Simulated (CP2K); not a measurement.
# PN (phosphorus nitride) at GFN2-xTB

What is the vertical ionisation energy of PN (phosphorus nitride) at GFN2-xTB? 

The results are computed with CP2K 2026.2.

10 further runs of the same task are left out: 6 that didn't finish, 4 set aside as unsound or not needed.

## Step 1: The structure to begin with

PN has 2 atoms, charge 0, and is taken as a singlet. SMILES: `N#P`. The bond length is the measured one.

Bond lengths: N1–P2 1.491 Å.

## Step 2: A single-point energy at GFN2-xTB

gas.inp

```
&GLOBAL
   PROJECT gas
   RUN_TYPE ENERGY
   PRINT_LEVEL MEDIUM
&END GLOBAL

&FORCE_EVAL
   METHOD Quickstep
   &DFT
      &QS
         METHOD XTB
         EPS_DEFAULT 1.0E-10
         &XTB
            GFN_TYPE TBLITE
            &TBLITE
               METHOD GFN2
            &END TBLITE
            CHECK_ATOMIC_CHARGES F
         &END XTB
      &END QS
      &POISSON
         PERIODIC NONE
         POISSON_SOLVER ANALYTIC
      &END POISSON
      &SCF
         SCF_GUESS ATOMIC
         EPS_SCF 1.0E-06
         MAX_SCF 150
         ADDED_MOS 4
         &DIAGONALIZATION
            ALGORITHM STANDARD
         &END DIAGONALIZATION
         &MIXING
            METHOD DIRECT_P_MIXING
            ALPHA 0.4
         &END MIXING
         &SMEAR ON
            METHOD FERMI_DIRAC
            ELECTRONIC_TEMPERATURE [K] 300
         &END SMEAR
      &END SCF
      &PRINT
         &MOMENTS
            PERIODIC F
            REFERENCE COM
            MAX_MOMENT 1
         &END MOMENTS
         &MO ON
            ENERGIES T
            OCCUPATION_NUMBERS T
            NDIGITS 6
            &EACH
               QS_SCF 0
            &END EACH
            ADD_LAST NUMERIC
         &END MO
         &HIRSHFELD OFF
         &END HIRSHFELD
      &END PRINT
   &END DFT
   &SUBSYS
      &CELL
         ABC 8 8 9.5
         PERIODIC NONE
      &END CELL
      &COORD
         N      0.000000     0.000000     0.000000
         P      0.000000     0.000000     1.490866
      &END COORD
      &TOPOLOGY
         &CENTER_COORDINATES
         &END CENTER_COORDINATES
      &END TOPOLOGY
   &END SUBSYS
&END FORCE_EVAL
```

Run with:

```
$ OMP_NUM_THREADS=1 cp2k.psmp gas.inp > gas.out
```

Log:

```text
CP2K| version string:                                       CP2K version 2026.2
[...]
 GLOBAL| Method name                                                        CP2K
[...]
 GLOBAL| Run type                                                         ENERGY
[...]
                             - Atoms:                                          2
[...]
                             - Spherical basis functions:                     13
[...]
 Number of electrons:                                                         10
[...]
  *** SCF run converged in    15 steps ***
[...]
  Fermi energy:                                                -0.33326476723898
[...]
 TB_DIPOLE| Moment [Debye]          0.00000000       0.00000000       1.25391518
 TB_DIPOLE| Derivative [a.u.]       0.00000000       0.00000000       0.00000000
[...]
 ENERGY| Total FORCE_EVAL ( QS ) energy [hartree]             -5.391688631463405
[...]
```

Wall time 0.97 s (1 thread of Intel Xeon Platinum 8488C (Sapphire Rapids), shared host); peak memory 0.19 GiB.

## Step 3: The doublet cation, same level

mol.inp

```
&GLOBAL
  PROJECT_NAME mol
  RUN_TYPE ENERGY
  PRINT_LEVEL MEDIUM
&END
&FORCE_EVAL
  METHOD QUICKSTEP
  &DFT
    CHARGE 1
    MULTIPLICITY 2
    LSD T
    &QS
      METHOD XTB
      EPS_DEFAULT 1.0E-10
      &XTB
        GFN_TYPE TBLITE
        &TBLITE
          METHOD GFN2
        &END
        CHECK_ATOMIC_CHARGES F
      &END
    &END
    &POISSON
      PERIODIC NONE
      POISSON_SOLVER ANALYTIC
    &END
    &SCF
      SCF_GUESS ATOMIC
      EPS_SCF 1.0E-06
      MAX_SCF 150
      ADDED_MOS 4
      &DIAGONALIZATION
        ALGORITHM STANDARD
      &END
      &MIXING
        METHOD DIRECT_P_MIXING
        ALPHA 0.4
      &END
      &SMEAR ON
        METHOD FERMI_DIRAC
        ELECTRONIC_TEMPERATURE [K] 300
        FIXED_MAGNETIC_MOMENT 1.0
      &END
    &END
    &PRINT
      &MOMENTS
        PERIODIC F
        REFERENCE COM
        MAX_MOMENT 1
      &END
      &MO ON
        ENERGIES T
        OCCUPATION_NUMBERS T
        NDIGITS 6
        &EACH
          QS_SCF 0
        &END
        ADD_LAST NUMERIC
      &END
      &HIRSHFELD OFF
      &END
    &END
  &END
  &SUBSYS
    &CELL
      ABC 8 8 9.5
      PERIODIC NONE
    &END
    &COORD
      N      0.000000     0.000000     0.000000
      P      0.000000     0.000000     1.490866
    &END
    &TOPOLOGY
      &CENTER_COORDINATES
      &END
    &END
  &END
&END
```

Run with:

```
$ OMP_NUM_THREADS=1 cp2k.psmp -i mol.inp -o mol.out
```

Log:

```text
CP2K| version string:                                       CP2K version 2026.2
[...]
 GLOBAL| Method name                                                        CP2K
[...]
 GLOBAL| Run type                                                         ENERGY
[...]
                             - Atoms:                                          2
[...]
                             - Spherical basis functions:                     13
[...]
 Number of electrons:                                                          5
[...]
  *** SCF run converged in    16 steps ***
[...]
  Fermi energy:                                                -0.67242074480553
[...]
 TB_DIPOLE| Moment [Debye]          0.00000000       0.00000000       1.78585359
 TB_DIPOLE| Derivative [a.u.]       0.00000000       0.00000000       0.00000000
[...]
 ENERGY| Total FORCE_EVAL ( QS ) energy [hartree]             -4.828226780219707
[...]
```

Run time: 0.96 s. Hardware: 1 thread of Intel Xeon Platinum 8488C (Sapphire Rapids), shared host; peak memory 0.19 GiB.

## Step 4: What came out

Level: GFN2-xTB.

| quantity | value |
| --- | --- |
| singlet PN: total energy | -5.39169 Eh |
| singlet PN: dipole moment (from atomic charges alone) | 1.25 D |
| singlet PN: HOMO energy | -11.23 eV |
| singlet PN: LUMO energy | -8.14 eV |
| singlet PN: HOMO–LUMO gap | 3.10 eV |
| doublet cation: total energy | -4.82823 Eh |
| doublet cation: HOMO energy (highest over α and β) | -19.87 eV |
| doublet cation: LUMO energy (lowest over α and β) | -19.56 eV |
| vertical ionisation energy (to the doublet cation) | 15.333 eV |

**Reading.** The vertical ionisation energy comes to 15.33 eV (354 kcal/mol). xTB total energies overstate such differences by several eV unless an empirical shift is taken off; none is applied here. The dipole (singlet PN) comes from point charges on the atoms alone, without atomic dipoles, so it is partial.
